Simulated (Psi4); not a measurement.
# CH5B (BH2Me) at B3LYP/def2-SVP (sweep point 2)

Aim: the vertical singlet–triplet gap of CH5B (BH2Me) at B3LYP/def2-SVP (sweep point 2), from 2 runs. 

The calculation is run with Psi4 1.11.

## Step 1: The system as given

CH5B: 7 atoms, total charge 0, spin state singlet. SMILES: `[H]B([H])C`. The coordinates come from a GFN2-xTB relaxation.

Bond lengths: B1–C4 1.565 Å, B1–H2 1.170 Å, B1–H3 1.170 Å, C4–H5 1.093 Å, C4–H6 1.087 Å, C4–H7 1.088 Å. Angles: B1–C4–H5 107.0°, B1–C4–H6 114.5°, B1–C4–H7 113.9°, H2–B1–C4 120.0°, H3–B1–C4 120.6°, H5–C4–H6 106.4°, H5–C4–H7 105.8°, H6–C4–H7 108.6°, H2–B1–H3 119.4°.

## Step 2: The energy at B3LYP/def2-SVP (sweep point 2)

calc.dat reads:

```
memory 1.6 GB

molecule system {
  0 1
  B      0.444840     0.781100     0.006260
  H      1.614940     0.782320     0.008990
  H     -0.129680     1.798100    -0.061390
  C     -0.337160    -0.573970     0.039720
  H     -0.405600    -0.929380    -0.991140
  H     -1.358290    -0.496260     0.405500
  H      0.170950    -1.361910     0.592050
  units angstrom
  symmetry c1
}

set basis def2-SVP
set reference rks
set puream true
set scf_type pk
set dft_radial_points 99
set dft_spherical_points 590

energy("b3lyp")
print_variables()
```

On the command line:

```console
$ psi4 -n 1 calc.dat calc.out
```

calc.out, shortened:

```text
[...]
  Running in c1 symmetry.
[...]
  Nuclear repulsion =   31.931012594416508
[...]
  Multiplicity = 1
[...]
  Nalpha       = 8
  Nbeta        = 8
[...]
    Number of basis functions: 53
[...]
   @RKS iter   1:   -65.66513590336996   -3.69242e-01   1.20098e-02 ADIIS/DIIS
[...]
   @RKS iter   7:   -65.89513360338836   -1.69734e-08   3.31857e-07 DIIS
[...]
    Orbital Energies [Eh]
    ---------------------
    Doubly Occupied:
       1A    -10.164251     2A     -6.760995     3A     -0.696330
       4A     -0.483304     5A     -0.415417     6A     -0.403350
       7A     -0.335696     8A     -0.324731
[...]
  @RKS Final Energy:   -65.89513360338836
   => Energetics <=
    Nuclear Repulsion Energy =             31.9310125944165080
    One-Electron Energy =                -149.8789264109687451
    Two-Electron Energy =                  61.2275793787754097
    DFT Exchange-Correlation Energy =      -9.1747991656115300
    Empirical Dispersion Energy =           0.0000000000000000
    VV10 Nonlocal Energy =                  0.0000000000000000
    Total Energy =                        -65.8951336033883592
[...]
 Multipole Moments:
 ------------------------------------------------------------------------------------
     Multipole            Electronic (a.u.)      Nuclear  (a.u.)        Total (a.u.)
 ------------------------------------------------------------------------------------
 L = 1.  Multiply by 2.5417464519 to convert [e a0] to [Debye]
 Dipole X            :          0.5041672           -0.6240675           -0.1199003
 Dipole Y            :          0.9106260           -1.1391485           -0.2285225
 Dipole Z            :          0.0782336           -0.1155367           -0.0373031
 Magnitude           :                                                    0.2607492
[...]
```

Wall time 9.9 s (1 thread of Intel Xeon Platinum 8259CL at 2.50GHz (Skylake/Cascade Lake), shared host); peak memory 0.82 GiB.

## Step 3: The triplet at the same level

job.in reads:

```
memory 1600 mb

molecule {
  0 3
  B      0.444840     0.781100     0.006260
  H      1.614940     0.782320     0.008990
  H     -0.129680     1.798100    -0.061390
  C     -0.337160    -0.573970     0.039720
  H     -0.405600    -0.929380    -0.991140
  H     -1.358290    -0.496260     0.405500
  H      0.170950    -1.361910     0.592050
  symmetry c1
}

set basis def2-SVP
set reference uks
set puream true
set scf_type pk
set dft_radial_points 99
set dft_spherical_points 590
set maxiter 150

e_tot, wfn = energy("b3lyp", return_wfn=True)
print_variables()
```

On the command line:

```console
$ psi4 -n 1 job.in job.out
```

job.out, shortened:

```text
[...]
  Running in c1 symmetry.
[...]
  Nuclear repulsion =   31.931012594416508
[...]
  Multiplicity = 3
[...]
  Nalpha       = 9
  Nbeta        = 7
[...]
    Number of basis functions: 53
[...]
   @UKS iter   1:   -65.45026226420624   -1.54369e-01   1.22404e-02 DIIS/ADIIS
[...]
   @UKS iter  13:   -65.69889933947053   -2.48184e-07   5.83273e-07 DIIS
[...]
   @S^2 Observed:                2.005001225E+00
[...]
    Orbital Energies [Eh]
    ---------------------
    Alpha Occupied:
       1A    -10.169895     2A     -6.740374     3A     -0.701332
       4A     -0.539487     5A     -0.449693     6A     -0.403542
       7A     -0.381794     8A     -0.344635     9A     -0.139275
    Alpha Virtual:
      10A      0.069460    11A      0.115129    12A      0.120351
      13A      0.151898    14A      0.180055    15A      0.184742
      16A      0.207368    17A      0.255391    18A      0.325607
      19A      0.358136    20A      0.471646    21A      0.571502
      22A      0.602662    23A      0.625740    24A      0.640769
      25A      0.670933    26A      0.682518    27A      0.685111
[...]
  @UKS Final Energy:   -65.69889933947053
   => Energetics <=
    Nuclear Repulsion Energy =             31.9310125944165080
    One-Electron Energy =                -149.6461982194968527
    Two-Electron Energy =                  61.1378297356138845
    DFT Exchange-Correlation Energy =      -9.1215434500040633
    Empirical Dispersion Energy =           0.0000000000000000
    VV10 Nonlocal Energy =                  0.0000000000000000
    Total Energy =                        -65.6988993394705290
[...]
 Multipole Moments:
 ------------------------------------------------------------------------------------
     Multipole            Electronic (a.u.)      Nuclear  (a.u.)        Total (a.u.)
 ------------------------------------------------------------------------------------
 L = 1.  Multiply by 2.5417464519 to convert [e a0] to [Debye]
 Dipole X            :          0.5333050           -0.6240675           -0.0907624
 Dipole Y            :          1.0437854           -1.1391485           -0.0953631
 Dipole Z            :          0.0949062           -0.1155367           -0.0206305
 Magnitude           :                                                    0.1332575
[...]
```

It took 23 s on 1 thread of Intel Xeon Platinum 8259CL at 2.50GHz (Skylake/Cascade Lake), shared host; peak memory 0.82 GiB.

## Step 4: What came out

Level: B3LYP/def2-SVP (sweep point 2).

| quantity | value |
| --- | --- |
| singlet: total energy | -65.89513 Eh |
| singlet: dipole moment | 0.66 D |
| singlet: HOMO energy | -8.84 eV |
| singlet: LUMO energy | -1.39 eV |
| singlet: HOMO–LUMO gap | 7.44 eV |
| triplet: total energy | -65.69890 Eh |
| triplet: dipole moment | 0.34 D |
| triplet: HOMO energy (highest over α and β) | -3.79 eV |
| triplet: ⟨S²⟩ | 2.005 |
| vertical energy of the triplet above the singlet | 5.340 eV |

In words: At this shape the triplet lies 5.34 eV (123 kcal/mol) above the singlet.
